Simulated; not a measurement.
# C₄H₃FS: geometry optimisation

Aim: relax C₄H₃FS at this level.

Program: an electronic-structure code. Level of theory: RKS PBE0-D4/def2-SVP. These are calculated values, not measurements.

## 1. Where the work starts

SMILES `C=C1C=C(F)S1`, 9 atoms, charge 0, spin multiplicity 1.

Atoms are counted from 1 here; the program's logs count them from 0.

Bond lengths: C1–C2 1.342 Å, C1–H7 1.099 Å, C1–H8 1.101 Å, C2–C3 1.466 Å, C2–S6 1.840 Å, C3–C4 1.363 Å, C3–H9 1.096 Å, C4–F5 1.315 Å, C4–S6 1.795 Å. Angles: C2–C1–H7 121.9°, C2–C1–H8 119.8°, H7–C1–H8 118.3°, C1–C2–C3 136.8°, C1–C2–S6 128.8°, C3–C2–S6 94.4°, C2–C3–C4 95.2°, C2–C3–H9 131.6°, C4–C3–H9 133.2°, C3–C4–F5 133.6°, C3–C4–S6 100.3°, F5–C4–S6 126.2°, C2–S6–C4 70.2°.

As a file:

```
C     0.7338   -1.5994    0.1174
C     0.3247   -0.3322   -0.0505
C    -0.8738    0.4535    0.2595
C    -0.3977    1.6164   -0.2673
F    -0.8933    2.8289   -0.3818
S     1.2196    1.0749   -0.8277
H     1.7218   -1.9408   -0.2218
H     0.0702   -2.3285    0.6076
H    -1.8168    0.1807    0.7474
```

## 2. Relaxation

input.yaml reads:

```yaml
crystal:
  periodic: [false, false, false]
  atoms:
    - { symbol: C, position_ang: [0.73377, -1.599381, 0.117352] }
    - { symbol: C, position_ang: [0.324709, -0.332168, -0.050452] }
    - { symbol: C, position_ang: [-0.873757, 0.453466, 0.259537] }
    - { symbol: C, position_ang: [-0.397666, 1.616446, -0.267252] }
    - { symbol: F, position_ang: [-0.893255, 2.828917, -0.381762] }
    - { symbol: S, position_ang: [1.219625, 1.074928, -0.827657] }
    - { symbol: H, position_ang: [1.721773, -1.940774, -0.221839] }
    - { symbol: H, position_ang: [0.070228, -2.328508, 0.607583] }
    - { symbol: H, position_ang: [-1.816827, 0.180674, 0.74739] }
basis:
  gaussian: { orbitals: def2-SVP }
hamiltonian:
  xc: pbe0
  dispersion: d4
output:
  forces: true
relax:
  f_tol: 0.003
  max_steps: 120
```

Run with:

```bash
dft run input.yaml --threads 1 --pin off --max-ram 2560MiB --backend cpu --events-out ev --progress --plain --runs-dir out
```

Log, cut to the lines that bear on the results:

```text
Warning: RAYON_NUM_THREADS=1 ignored (pool sized by the plan → 1); use --threads N
[...]
Functional definition: PBE0
[...]
1148 factors; integrals over basis functions are off by at most 2.8e-4 eV
[...]
mean field -17726.86483565 eV, -651.4502670094 hartree, gradient 6.4e-5 eV, S^2 0.000000; 0 other end points of the search recorded, 0 dependent functions left out
[...]
reference -17726.86485579 eV, -651.4502677496 hartree; 26, 26 occupied and 77, 77 virtual orbitals, 1148 factors
relax step   1: F+E_penalty+E_count = -17727.05839760 eV  Δ(F+E_penalty+E_count) = +0.000e0 eV  max|allowed force component| = 6.606e-1 eV/Å  Δτ_max = 0.0000 Å  (29 SCF iters, accepted)
[...]
relax step   6: F+E_penalty+E_count = -17727.08549745 eV  Δ(F+E_penalty+E_count) = -6.409e-6 eV  max|allowed force component| = 7.408e-3 eV/Å  Δτ_max = 0.0014 Å  (22 SCF iters, accepted)
[...]
relax step   7: F+E_penalty+E_count = -17727.08550527 eV  Δ(F+E_penalty+E_count) = -7.819e-6 eV  max|allowed force component| = 1.620e-3 eV/Å  Δτ_max = 0.0010 Å  (22 SCF iters, accepted)
1148 factors; integrals over basis functions are off by at most 2.9e-4 eV
[...]
mean field -17726.89179822 eV, -651.4512578657 hartree, gradient 3.9e-5 eV, S^2 0.000000; 1 other end points of the search recorded, 0 dependent functions left out
[...]
reference -17726.89181818 eV, -651.4512585995 hartree; 26, 26 occupied and 77, 77 virtual orbitals, 1148 factors
Total energy: -17727.08552524 eV, -651.4583772023 hartree
Atom 0 at     0.729483    -1.588105     0.116122 Å, force     0.000596    -0.000570     0.000065 eV/Å
Atom 1 at     0.327966    -0.331006    -0.052068 Å, force    -0.000828     0.001170    -0.000159 eV/Å
Atom 2 at    -0.867807     0.453829     0.256962 Å, force    -0.001620     0.000096     0.000218 eV/Å
Atom 3 at    -0.396314     1.603683    -0.264339 Å, force     0.000181    -0.000336     0.000431 eV/Å
Atom 4 at    -0.886102     2.803726    -0.378164 Å, force     0.000217    -0.000922    -0.000086 eV/Å
Atom 5 at     1.205828     1.066423    -0.819167 Å, force     0.001070     0.000360    -0.000430 eV/Å
Atom 6 at     1.710283    -1.928537    -0.220333 Å, force     0.000204    -0.000282    -0.000097 eV/Å
Atom 7 at     0.070102    -2.311052     0.602892 Å, force    -0.000169     0.000416    -0.000066 eV/Å
Atom 8 at    -1.804839     0.184639     0.740995 Å, force     0.000349     0.000069     0.000124 eV/Å
Dipole moment:    -0.099782    -0.246539     0.111168 e Å
```

Wall time 65 s (1 thread of Arm Neoverse N1, shared host); peak memory 0.23 GiB.

Relaxation path:

```
step  energy from step 1 (eV)  largest force component (eV/Å)
   1                   0.0000                          0.6606
   2                  -0.0240                          0.2765
   3                  -0.0270                          0.0432
   4                  -0.0271                          0.0216
   5                  -0.0271                          0.0177
   6                  -0.0271                          0.0074
   7                  -0.0271                          0.0016
```

Close pairs (by a distance rule), those that changed most:

```
 bond  before (Å)  after (Å)  change (Å)
C2–S6       1.840      1.820      -0.020
C4–S6       1.795      1.779      -0.017
C3–C4       1.363      1.348      -0.015
C4–F5       1.315      1.301      -0.014
C1–C2       1.342      1.330      -0.012
C1–H8       1.101      1.093      -0.008
C3–H9       1.096      1.088      -0.008
C1–H7       1.099      1.091      -0.008
```

## 3. Results

```
             quantity      value
        energy gained  0.0271 eV
root mean square move    0.016 Å
        dipole moment     1.38 D
```

In words: Bond lengths: C1–C2 1.330 Å, C1–H7 1.091 Å, C1–H8 1.093 Å, C2–C3 1.463 Å, C2–S6 1.820 Å, C3–C4 1.348 Å, C3–H9 1.088 Å, C4–F5 1.301 Å, C4–S6 1.779 Å. Angles: C2–C1–H7 121.8°, C2–C1–H8 120.0°, H7–C1–H8 118.2°, C1–C2–C3 136.6°, C1–C2–S6 129.3°, C3–C2–S6 94.1°, C2–C3–C4 95.2°, C2–C3–H9 131.7°, C4–C3–H9 133.2°, C3–C4–F5 133.6°, C3–C4–S6 100.3°, F5–C4–S6 126.2°, C2–S6–C4 70.5°. No frequencies were computed here.
